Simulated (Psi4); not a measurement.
**H2NO (SMILES N[O]): U-revPBE/cc-pVTZ**

What is the energy change on altering one bond length of H2NO at U-revPBE/cc-pVTZ? 

The results are computed with Psi4 1.11.

2 further runs of the same task are left out: 2 set aside as unsound or not needed.

### Step 1. The system as given

H2NO has 4 atoms, charge 0, and is taken as a doublet. As SMILES, `N[O]`. The coordinates come from a GFN2-xTB relaxation.

Bond lengths: N1–O2 1.277 Å, N1–H3 1.017 Å, N1–H4 1.017 Å. Angles: O2–N1–H3 118.4°, O2–N1–H4 118.4°, H3–N1–H4 119.4°.

### Step 2. Energy and forces at U-revPBE/cc-pVTZ

Contents of h2no.xyz:

```xyz
4
H2NO
N     -0.015110     0.041110    -0.107550
O      0.804330     0.357230     0.819800
H     -0.968410     0.390510    -0.050090
H      0.179190    -0.788850    -0.662160
```

Contents of h2no_ase.py:

```python
import numpy as np
from ase.calculators.psi4 import Psi4
from ase.io import read

a = read('h2no.xyz')
calc = Psi4(atoms=a, method='revpbe', basis='cc-pVTZ', memory='1600MB', num_threads=1, charge=0, multiplicity=2, label='calc', reference='uks')
calc.psi4.set_options({'puream': True, 'e_convergence': 1e-09, 'd_convergence': 1e-08, 'scf_type': 'pk', 'dft_radial_points': 99, 'dft_spherical_points': 590, 'maxiter': 200})
a.calc = calc

forces = a.get_forces()
print(f'energy: {a.get_potential_energy():.6f} eV')
print('forces / eV A^-1')
print(np.round(forces, 5))
```

On the command line:

```
$ python h2no_ase.py
```

calc.dat:

```text
[...]
  Running in c1 symmetry.
[...]
  Nuclear repulsion =   35.074734111223819
[...]
  Multiplicity = 2
[...]
  Nalpha       = 9
  Nbeta        = 8
[...]
    Number of basis functions: 88
[...]
   @UKS iter   1:  -130.96548202014262   -1.73187e-01   6.79183e-03 DIIS/ADIIS
[...]
   @UKS iter  11:  -131.10882542054694   -7.58860e-12   9.30741e-09 DIIS
[...]
   @S^2 Observed:                7.522177842E-01
[...]
    Orbital Energies [Eh]
    ---------------------
    Alpha Occupied:
       1A    -18.772249     2A    -14.084961     3A     -1.006350
       4A     -0.710750     5A     -0.511684     6A     -0.421415
       7A     -0.379938     8A     -0.218642     9A     -0.167780
    Alpha Virtual:
      10A      0.001819    11A      0.061038    12A      0.149662
      13A      0.286592    14A      0.366062    15A      0.390757
      16A      0.399447    17A      0.486589    18A      0.491778
      19A      0.544894    20A      0.559070    21A      0.599019
      22A      0.671512    23A      0.807356    24A      0.900947
      25A      0.941123    26A      1.042638    27A      1.150221
[...]
  @UKS Final Energy:  -131.10882542054694
   => Energetics <=
    Nuclear Repulsion Energy =             35.0747341112238189
    One-Electron Energy =                -248.4958916232680508
    Two-Electron Energy =                  98.4745910959403403
    DFT Exchange-Correlation Energy =     -16.1622590044430403
    Empirical Dispersion Energy =           0.0000000000000000
    VV10 Nonlocal Energy =                  0.0000000000000000
    Total Energy =                       -131.1088254205469354
[...]
 Multipole Moments:
 ------------------------------------------------------------------------------------
     Multipole            Electronic (a.u.)      Nuclear  (a.u.)        Total (a.u.)
 ------------------------------------------------------------------------------------
 L = 1.  Multiply by 2.5417464519 to convert [e a0] to [Debye]
 Dipole X            :          0.6292360           -1.4311632           -0.8019272
 Dipole Y            :          0.3037564           -0.7170301           -0.4132737
 Dipole Z            :          0.5945305           -1.3018292           -0.7072988
 Magnitude           :                                                    1.1463655
[...]
  -Total Gradient:
     Atom            X                  Y                   Z
    ------   -----------------  -----------------  -----------------
       1       -0.002490831965    -0.002334034516    -0.000165859001
       2       -0.006943537877    -0.002980151876    -0.007271900398
       3        0.007666073294    -0.000370811741     0.002148280655
       4        0.001768122905     0.005685044528     0.005289063824
[...]
```

On the terminal:

```text
Memory set to   1.490 GiB by Python driver.
  Threads set to 1 by Python driver.

  Memory set to   1.490 GiB by Python driver.
  Threads set to 1 by Python driver.
energy: -3567.652860 eV
forces / eV A^-1
[[ 0.12808  0.12002  0.00853]
 [ 0.35705  0.15325  0.37394]
 [-0.39421  0.01907 -0.11047]
 [-0.09092 -0.29234 -0.27197]]
```

Run time: 16 s. Hardware: 1 thread of Intel Xeon 6975P-C (Granite Rapids), shared host; peak memory 0.91 GiB.

### Step 3. The distorted shape, same level

Contents of calc.py:

```python
import psi4

psi4.set_memory(1600000000)
psi4.set_num_threads(1)
psi4.core.set_output_file('run.log', False)

molecule = psi4.geometry("""
0 2
N
O 1 1.277259
H 1 1.016938 2 118.3824
H 1 1.1695 3 119.36208 2 157.50924
symmetry c1
""")

psi4.set_options({
    'basis': 'cc-pVTZ',
    'reference': 'uks',
    'puream': True,
    'e_convergence': 1e-09,
    'd_convergence': 1e-08,
    'scf_type': 'pk',
    'dft_radial_points': 99,
    'dft_spherical_points': 590,
    'maxiter': 200,
})

result, w = psi4.gradient("revpbe", return_wfn=True)
psi4.oeprop(w, "QUADRUPOLE", "MAYER_INDICES", "MULLIKEN_CHARGES")
print('gradient / Eh bohr^-1')
print(result.np.round(6))
print(f'energy = {w.energy():.10f} Eh')
```

On the command line:

```
$ python calc.py
```

run.log:

```text
[...]
  Running in c1 symmetry.
[...]
  Nuclear repulsion =   34.448588398133879
[...]
  Multiplicity = 2
[...]
  Nalpha       = 9
  Nbeta        = 8
[...]
    Number of basis functions: 88
[...]
   @UKS iter   1:  -130.95206794266014   -1.99034e-01   6.72337e-03 ADIIS/DIIS
[...]
   @UKS iter  13:  -131.09834886386639   -5.68434e-13   3.39125e-09 DIIS
[...]
   @S^2 Observed:                7.524472285E-01
[...]
  @UKS Final Energy:  -131.09834886386639
   => Energetics <=
    Nuclear Repulsion Energy =             34.4485883981338787
    One-Electron Energy =                -247.3077478551234094
    Two-Electron Energy =                  97.8643128552113524
    DFT Exchange-Correlation Energy =     -16.1035022620882167
    Empirical Dispersion Energy =           0.0000000000000000
    VV10 Nonlocal Energy =                  0.0000000000000000
    Total Energy =                       -131.0983488638663914
[...]
  -Total Gradient:
     Atom            X                  Y                   Z
    ------   -----------------  -----------------  -----------------
       1        0.017708717457     0.060620119153     0.017964186289
       2        0.000248914206    -0.000438677981     0.001127160800
       3        0.002719309688    -0.003447392672     0.007834495611
       4       -0.020676730741    -0.056733739521    -0.026925415045
[...]
 Multipole Moments:
 ------------------------------------------------------------------------------------
     Multipole            Electronic (a.u.)      Nuclear  (a.u.)        Total (a.u.)
 ------------------------------------------------------------------------------------
 L = 1.  Multiply by 2.5417464519 to convert [e a0] to [Debye]
 Dipole X            :          0.1612667           -0.3424854           -0.1812187
 Dipole Y            :          0.1062706           -0.0504813            0.0557893
 Dipole Z            :          1.0083293           -2.1045321           -1.0962029
 Magnitude           :                                                    1.1124807
 L = 2.  Multiply by 1.3450342976 to convert [e a0^2] to [Debye ang]
 Quadrupole XX       :         -9.6623871            0.5178558           -9.1445313
 Quadrupole XY       :         -0.9684330            1.3220803            0.3536473
[...]
  Mulliken Charges: (a.u.)
   Center  Symbol    Alpha    Beta     Spin     Total
       1     N     3.71359  3.27813  0.43546  0.00828
       2     O     4.43379  3.85444  0.57935 -0.28823
       3     H     0.42716  0.42923 -0.00207  0.14361
       4     H     0.42546  0.43820 -0.01274  0.13634
   Total alpha =  9.00000, Total beta =  8.00000, Total charge =  0.00000
  Mayer Bond Indices:
  Total Bond Index:
  Irrep: 1 Size: 4 x 4
[...]
```

The script printed:

```text
Memory set to   1.490 GiB by Python driver.
  Threads set to 1 by Python driver.
gradient / Eh bohr^-1
[[ 0.017709  0.06062   0.017964]
 [ 0.000249 -0.000439  0.001127]
 [ 0.002719 -0.003447  0.007834]
 [-0.020677 -0.056734 -0.026925]]
energy = -131.0983488639 Eh
```

Wall time 16 s (1 thread of Intel Xeon 6975P-C (Granite Rapids), shared host); peak memory 0.89 GiB.

### Step 4. Summary of results

At U-revPBE/cc-pVTZ:

| quantity | value |
| --- | --- |
| first shape: total energy | -131.10883 Eh |
| first shape: dipole moment | 2.91 D |
| first shape: HOMO energy (highest over α and β) | -4.57 eV |
| first shape: LUMO energy (lowest over α and β) | -2.70 eV |
| first shape: ⟨S²⟩ | 0.752 |
| first shape: largest force on an atom | 0.539 eV/Å |
| distorted shape: total energy | -131.09835 Eh |
| distorted shape: dipole moment | 2.83 D |
| distorted shape: HOMO energy (highest over α and β) | -4.55 eV |
| distorted shape: LUMO energy (lowest over α and β) | -2.71 eV |
| distorted shape: ⟨S²⟩ | 0.752 |
| distorted shape: largest force on an atom | 3.400 eV/Å |
| energy change with the N1–H4 bond stretched from 1.017 to 1.169 Å | 0.285 eV |

What this shows: With the N1–H4 bond stretched from 1.017 to 1.169 Å the energy rises by 0.29 eV (27.5 kJ/mol). The first shape isn't relaxed at this level, so the change isn't measured from a minimum. The largest force (first shape) is 0.54 eV/Å: the shape isn't a stationary point for this species at this level.
